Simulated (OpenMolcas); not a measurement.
# H2O3 (trioxidane): a chain of runs, part 2 of 2

OpenMolcas 26.06. The steps go on from the part before.

### Step 5. The vertical excitations at RASSCF(6,5)/def2-SVP (RICD fitting, 3 states averaged) (run 12)

File step12.input:

```
* H2O3 RASSCF
>>> EXPORT MOLCAS_PRINT=2

&GATEWAY
  Coord
  5
  angstrom
  O       -0.968320      -0.699970      -0.146130
  O       -0.133650      -0.043580       0.770240
  O        1.173090      -0.066850       0.261080
  H       -1.310410       0.028200      -0.685190
  H        1.239280       0.782200      -0.199990
  Basis
  def2-SVP
  Group
  NoSym
  RICD

&SEWARD

&RASSCF
  FileOrb
  $CurrDir/step2.RasOrb
  Spin
  1
  Nactel
  6 3 3
  Inactive
  10
  Ras1
  3
  Ras2
  0
  Ras3
  2
  CIRoot
  3 3 1
  OrbListing
  Nothing
```

Started as:

```
$ export MOLCAS_MEM=1860
$ pymolcas step12.input > step12.log
```

Standard output:

```text
--- Start Module: gateway ---

                                              &GATEWAY

                       available to each process: 1.9 GB of memory, 1 thread

++    Symmetry information:
      ---------------------

                    Character Table for C1

                             E
                    a        1  x, y, xy, Rz, z, xz, Ry, yz, Rx, I
--

++    Basis set information:
      ----------------------

      Basis set label: O.DEF2-SVP.........

      Electronic valence basis set:
      ------------------
      Associated Effective Charge   8.000000 au
      Associated Actual Charge      8.000000 au
      Nuclear Model: Point charge

      Shell  nPrim  nBasis  Cartesian Spherical Contaminant
         s       7       3        X
         p       4       2        X
         d       1       1                 X

      Basis set label: H.DEF2-SVP.........

      Electronic valence basis set:
      ------------------
      Associated Effective Charge   1.000000 au
      Associated Actual Charge      1.000000 au
      Nuclear Model: Point charge

      Shell  nPrim  nBasis  Cartesian Spherical Contaminant
         s       4       2        X
         p       1       1        X
--

++    Molecular structure info:
      -------------------------

                    ************************************************
                    **** Cartesian Coordinates / bohr, angstrom ****
                    ************************************************

     Center  Label                x              y              z                     x              y              z
        1      O1              -1.829860      -1.322752      -0.276146             -0.968320      -0.699970      -0.146130
        2      O2              -0.252562      -0.082354       1.455543             -0.133650      -0.043580       0.770240
        3      O3               2.216819      -0.126328       0.493370              1.173090      -0.066850       0.261080
        4      H4              -2.476316       0.053290      -1.294821             -1.310410       0.028200      -0.685190
        5      H5               2.341900       1.478144      -0.377926              1.239280       0.782200      -0.199990

                    ***************************************
                    *    InterNuclear Distances / bohr    *
                    ***************************************

               1 O1            2 O2            3 O3            4 H4            5 H5
    1 O1       0.000000
    2 O2       2.650509        0.000000
    3 O3       4.289428        2.650576        0.000000
    4 H4       1.830054        3.539489        5.025476        0.000000
    5 H5       5.025828        3.539491        1.830063        5.107456        0.000000

                    *******************************************
                    *    InterNuclear Distances / angstrom    *
                    *******************************************

               1 O1            2 O2            3 O3            4 H4            5 H5
    1 O1       0.000000
    2 O2       1.402589        0.000000
    3 O3       2.269867        1.402624        0.000000
    4 H4       0.968423        1.873017        2.659367        0.000000
    5 H5       2.659554        1.873018        0.968428        2.702749        0.000000

                    **************************************
                    *    Valence Bond Angles / degree    *
                    **************************************
                          Atom centers                 Phi
                      2 O2       1 O1       4 H4       102.83
                      1 O1       2 O2       3 O3       108.03
                      2 O2       3 O3       5 H5       102.82

           ***************************************************************
           *              Valence Dihedral Angles / degree               *
           ***************************************************************
                    Atom centers                       Phi1     Phi2     Theta
           3 O3       2 O2       1 O1       4 H4        108.03   102.83   -94.38
           1 O1       2 O2       3 O3       5 H5        108.03   102.82    94.41
--

            Nuclear Potential Energy             79.85518164 au

--- Stop Module: gateway /rc=_RC_ALL_IS_WELL_ ---

--- Start Module: seward ---

                                              &SEWARD

                       available to each process: 1.9 GB of memory, 1 thread

               SEWARD will generate:
                  Multipole Moment integrals up to order  2
                  Kinetic Energy integrals
                  Nuclear Attraction integrals (point charge)
                  One-Electron Hamiltonian integrals
                  Velocity integrals
                  Orbital angular momentum around (  0.0403  -0.4590   0.5014 )
                  Velocity quadrupole around (  0.0403  -0.4590   0.5014 )
                  RI decomposed two-electron repulsion integrals stored Cholesky style
                   - acCD auxiliary basis
                   - CD Threshold:   1.00E-04

                   Integrals are discarded if absolute value <: 1.00E-14
                   Integral cutoff threshold is set to       <: 1.00E-16

            Nuclear Potential Energy             79.85518164 au

      Basis set specifications :
      Symmetry species         a
      Basis functions           52

--- Stop Module: seward /rc=_RC_ALL_IS_WELL_ ---

--- Start Module: rasscf ---

                                              &RASSCF

                       available to each process: 1.9 GB of memory, 1 thread

      Header of the ONEINT file:
      --------------------------

      OrdInt status: non-squared

      Cartesian coordinates in angstrom:
      -----------------------------------------------------
      No.  Label        X            Y            Z
      -----------------------------------------------------
       1   O1        -0.96832000  -0.69997000  -0.14613000
       2   O2        -0.13365000  -0.04358000   0.77024000
       3   O3         1.17309000  -0.06685000   0.26108000
       4   H4        -1.31041000   0.02820000  -0.68519000
       5   H5         1.23928000   0.78220000  -0.19999000
      -----------------------------------------------------
      Nuclear repulsion energy =   79.85518164

++    Wave function specifications:
      -----------------------------

      Number of closed shell electrons          20
      Number of electrons in active shells       6
      Max number of holes in RAS1 space          3
      Max nr of electrons in RAS3 space          3
      Number of inactive orbitals               10
      Number of active orbitals                  5
      Number of secondary orbitals              37
      Spin quantum number                      0.0
      State symmetry                             1
--

++    Orbital specifications:
      -----------------------

      Symmetry species                           1
                                                 a
      Frozen orbitals                            0
      Inactive orbitals                         10
      Active orbitals                            5
      RAS1 orbitals                              3
      RAS2 orbitals                              0
      RAS3 orbitals                              2
      Secondary orbitals                        37
      Deleted orbitals                           0
      Number of basis functions                 52
--

++    CI expansion specifications:
      ----------------------------

      Number of CSFs                            44
      Number of spin combinations               49
      Number of determinants                    91
      Number of root(s) required                 3
      Root chosen for geometry opt.              3
      CI roots used                              1     2     3
      weights                                0.333 0.333 0.333
      highest root included in the CI            3
      max. size of the explicit Hamiltonian     44
--

++    Optimization specifications:
      ----------------------------

      RASSCF algorithm: LK RI/DF
      Maximum number of macro iterations       200
      Maximum number of SX iterations          100
      Threshold for RASSCF energy            1.000E-08
      Threshold for max MO rotation          1.000E-01
      Threshold for max BLB element          1.000E-04
      Level shift parameter                  5.000E-01
      Make Quasi-Newton update
--

      The MO-coefficients are taken from the file:
      step2.RasOrb
      Title: RASSCF average (pseudo-natural) orbitals

      Total molecular charge    0.00

      ************************************************************************************************************************
      *                                            Wave function control section                                             *
      ************************************************************************************************************************

                                         RASSCF iterations: Energy and convergence statistics
                                         ----------------------------------------------------

          iter iter root      energy       change     param      element    value   shift minimum  type update hh:mm:ss
 Nr of preliminary CI iterations:   1
        1   1    6    0  -225.18703090    0.00E+00   7.57E-04   11  14 1  5.24E-04*  0.28   0.00    SX    NO    0:00:00
        2   1    6    0  -225.18703365   -2.76E-06* -6.51E-04   11  14 1  5.05E-04*  0.28   0.00    SX    NO    0:00:00
        3   1    6    0  -225.18703549   -1.83E-06*  5.37E-04   11  14 1  4.90E-04*  0.28   0.00    SX    NO    0:00:00
[... 196 lines of this table left out ...]
      200   1    7    0  -225.18699375    3.51E-05*  1.48E-02    8  16 1 -2.19E-03*  0.28   0.32    LS   YES    0:00:00
      No convergence after200 iterations
      201   1    7    0  -225.18705184   -5.81E-05*  1.48E-02   10  21 1  1.83E-03*  0.28   0.32    LS   YES    0:00:00

      ************************************************************************************************************************
                                                      Wave function printout:
                       occupation of active orbitals, and spin coupling of open shells (u,d: Spin up or down)
      ************************************************************************************************************************

      Note: transformation to natural orbitals
      has been made, which may change the order of the CSFs.

      printout of CI-coefficients larger than  0.05 for root  1
      energy=    -225.383541
      conf/sym  11111     Coeff  Weight
             1  22200  -0.96295 0.92727
             2  22ud0  -0.13151 0.01729
             3  22u0d  -0.11361 0.01291
[... 5 lines of this table left out ...]
            12  2udud  -0.06797 0.00462

      printout of CI-coefficients larger than  0.05 for root  2
      energy=    -225.096544
      conf/sym  11111     Coeff  Weight
             1  22200  -0.08928 0.00797
             4  2u2d0  -0.52818 0.27898
             5  2u20d   0.51103 0.26115
[... 7 lines of this table left out ...]
            30  2u0d2  -0.07595 0.00577

      printout of CI-coefficients larger than  0.05 for root  3
      energy=    -225.081071
      conf/sym  11111     Coeff  Weight
             4  2u2d0   0.61223 0.37483
             5  2u20d  -0.12406 0.01539
             6  u22d0   0.60037 0.36044
[... 8 lines of this table left out ...]
            30  2u0d2   0.05343 0.00285

      Natural orbitals and occupation numbers for root  1
      sym 1:   1.996734   1.995744   1.939763   0.062230   0.005529

      Natural orbitals and occupation numbers for root  2
      sym 1:   1.834318   1.161014   1.949323   0.858164   0.197181

      Natural orbitals and occupation numbers for root  3
      sym 1:   1.170285   1.826006   1.973155   0.858685   0.171869

      ************************************************************************************************************************
      *                                                    Final results                                                     *
      ************************************************************************************************************************

++    Final optimization conditions:
      ------------------------------

      Average CI energy                            -225.18705184
      RASSCF energy for state  3                   -225.08107071
      Super-CI energy                                -0.00003770
      RASSCF energy change                           -0.00005809
      Max change in MO coefficients               8.423E-03
      Max non-diagonal density matrix element     1.480E-02
      Maximum BLB matrix element                  1.832E-03
      (orbital pair  10,  21 in symmetry   1)
      Norm of electronic gradient            1.052E-01
--

      Final state energy(ies):
      ------------------------

::    RASSCF root number  1 Total energy:   -225.38354087
::    RASSCF root number  2 Total energy:   -225.09654395
::    RASSCF root number  3 Total energy:   -225.08107071
      Von Neumann Entropy (Root   1) =  0.22748

      Mulliken population analysis for root number:  1
      -----------------------------------------------

++    Molecular charges:
      ------------------

      Mulliken charges per centre
      ---------------------------

                O1      O2      O3      H4      H5
      Total    8.1126  8.0642  8.2408  0.7902  0.7922

      N-E     -0.1126 -0.0642 -0.2408  0.2098  0.2078

      Total electronic charge=   26.000000

      Total            charge=   -0.000000
--

      Expectation values of various properties for root number:  1
      -----------------------------------------------------------

++    Molecular properties:
      ---------------------

      Charge (e):
                      =   -0.0000
      Dipole Moment (debye):
      Origin of the operator (angstrom)=    0.0213   -0.2429    0.2653
                   X= -1.0168E+00               Y=  2.7759E+00               Z= -2.1788E+00           Total=  3.6724E+00
      Quadrupole Moment (debye*angstrom):
      Origin of the operator (angstrom)=    0.0213   -0.2429    0.2653
                  XX= -1.6159E+01              XY=  4.2869E-01              XZ=  8.6792E-01              YY= -1.5507E+01
                  YZ= -2.2825E+00              ZZ= -1.5837E+01
      In traceless form (debye*angstrom)
                  XX= -4.8638E-01              XY=  6.4303E-01              XZ=  1.3019E+00              YY=  4.9104E-01
                  YZ= -3.4237E+00              ZZ= -4.6628E-03
--

      Von Neumann Entropy (Root   2) =  1.45928

      Mulliken population analysis for root number:  2
      -----------------------------------------------

++    Molecular charges:
      ------------------

      Mulliken charges per centre
      ---------------------------

                O1      O2      O3      H4      H5
      Total    8.1582  8.3190  7.9244  0.7912  0.8072

      N-E     -0.1582 -0.3190  0.0756  0.2088  0.1928

      Total electronic charge=   26.000000

      Total            charge=   -0.000000
--

      Expectation values of various properties for root number:  2
      -----------------------------------------------------------

++    Molecular properties:
      ---------------------

      Charge (e):
                      =   -0.0000
      Dipole Moment (debye):
      Origin of the operator (angstrom)=    0.0213   -0.2429    0.2653
                   X=  7.8471E-01               Y=  2.7590E+00               Z= -2.6736E+00           Total=  3.9213E+00
      Quadrupole Moment (debye*angstrom):
      Origin of the operator (angstrom)=    0.0213   -0.2429    0.2653
                  XX= -1.4687E+01              XY=  7.0137E-01              XZ=  1.1408E+00              YY= -1.5421E+01
                  YZ= -2.1137E+00              ZZ= -1.5692E+01
      In traceless form (debye*angstrom)
                  XX=  8.6898E-01              XY=  1.0521E+00              XZ=  1.7111E+00              YY= -2.3123E-01
                  YZ= -3.1705E+00              ZZ= -6.3774E-01
--

      Von Neumann Entropy (Root   3) =  1.41949

      Mulliken population analysis for root number:  3
      -----------------------------------------------

++    Molecular charges:
      ------------------

      Mulliken charges per centre
      ---------------------------

                O1      O2      O3      H4      H5
      Total    8.0253  8.2301  8.1532  0.7958  0.7957

      N-E     -0.0253 -0.2301 -0.1532  0.2042  0.2043

      Total electronic charge=   26.000000

      Total            charge=   -0.000000
--

      Expectation values of various properties for root number:  3
      -----------------------------------------------------------

++    Molecular properties:
      ---------------------

      Charge (e):
                      =   -0.0000
      Dipole Moment (debye):
      Origin of the operator (angstrom)=    0.0213   -0.2429    0.2653
                   X= -1.0351E+00               Y=  2.3993E+00               Z= -2.7438E+00           Total=  3.7890E+00
      Quadrupole Moment (debye*angstrom):
      Origin of the operator (angstrom)=    0.0213   -0.2429    0.2653
                  XX= -1.5089E+01              XY=  5.5759E-01              XZ=  6.4896E-01              YY= -1.5345E+01
                  YZ= -2.1331E+00              ZZ= -1.5463E+01
      In traceless form (debye*angstrom)
                  XX=  3.1522E-01              XY=  8.3638E-01              XZ=  9.7344E-01              YY= -6.8974E-02
                  YZ= -3.1997E+00              ZZ= -2.4625E-01
--

      Average orbitals are written to the RASORB file
      Natural orbitals for root   1 are written to the RASORB.1 file
      Natural orbitals for root   2 are written to the RASORB.2 file
      Natural orbitals for root   3 are written to the RASORB.3 file
      Spin density orbitals for root   1 are written to the SPDORB.1 file
      Spin density orbitals for root   2 are written to the SPDORB.2 file
      Spin density orbitals for root   3 are written to the SPDORB.3 file

--- Stop Module: rasscf /rc=_RC_NOT_CONVERGED_ ---
           step12.SpdOrb.1 step12.SpdOrb.2 step12.SpdOrb.3 xmldump
--- Module rasscf spent 12 seconds ---

.#######################.
.# Convergence problem #.
.#######################.

    Timing: Wall=12.91 User=11.03 System=1.32
```

Wall time 13 s (1 thread of Arm Neoverse V2, shared host).

No converged result was reached.

### Step 6. The series

```csv
run,level,imaginary shift,task,partner,energy (Eh),dipole moment (D) of the reference,wall time
1,HF/def2-SVP (RICD fitting),–,energy,base,-225.350273,3.64,1.6 s
2,"CASSCF(6,5)/def2-SVP (RICD fitting, 3 states averaged)",–,excited,base,-225.383564,3.67,4.5 s
3,"CASPT2(6,5)/def2-SVP (RICD fitting, ipea shift 0.25 Eh, pt2 variant XMS, 3 states averaged)",0.1,excited,triplet,-225.706157,3.57,4.5 s
4,"CASSCF(6,5)/def2-SVP (RICD fitting, root 3, 3 states averaged)",–,gradient,base,-225.081191,–,3 s
5,"SC-NEVPT2(6,5)/def2-SVP (RICD fitting, pt2 variant QD-SC-NEVPT2, 3 states averaged)",–,excited,base,-225.924605,3.67,2.4 s
6,"CASSCF(6,5)/def2-SVP (RICD fitting, PCM dimethylsulfoxide, 3 states averaged)",–,excited,base,-225.408858,4.41,5.7 s
7,"CASPT2[IPEA 0](6,5)/def2-SVP (RICD fitting, ipea shift 0 Eh, pt2 variant MS, 3 states averaged)",0.2,excited,base,-225.924703,3.67,3 s
8,"CASPT2[IPEA 0](6,5)/def2-SVP (RICD fitting, ipea shift 0 Eh, pt2 variant XMS, 3 states averaged, root 1)",0.2,gradient,base,-225.942401,3.67,5.1 s
9,"CASPT2[IPEA 0.1](6,5)/def2-SVP (RICD fitting, ipea shift 0.1 Eh, pt2 variant MS, 3 states averaged)",0.1,excited,base,-225.923624,3.67,2.9 s
10,"CASPT2[IPEA 0](6,5)/def2-SVP (RICD fitting, ipea shift 0 Eh, pt2 variant MS, 3 states averaged)",–,excited,base,-225.924947,3.67,3.3 s
11,"MC-PDFT[tOreLYP](6,5)/def2-SVP (RICD fitting, 3 states averaged)",–,excited,base,-226.392914,–,3.3 s
12,"RASSCF(6,5)/def2-SVP (RICD fitting, 3 states averaged)",–,excited,base,not converged,–,13 s
```

### Step 7. Results

This closing draws on all 2 parts.

| quantity | value |
| --- | --- |
| run 11, MC-PDFT[tOreLYP](6,5)/def2-SVP: energy of the lowest of 3 roots | -226.39291 Eh |
| run 11, MC-PDFT[tOreLYP](6,5)/def2-SVP: lowest excitation energy within this active space | 7.52 eV |
| energy change from gas to solvent at fixed shape | -0.688 eV |

What this shows: The solvent model (PCM, dimethylsulfoxide) lowers the energy by 0.69 eV (−15.9 kcal/mol) at the same shape. It holds the electrostatic part alone, without cavity or dispersion terms. All runs together took 53 s, the longest 13 s. 1 of the 12 runs did not end normally.
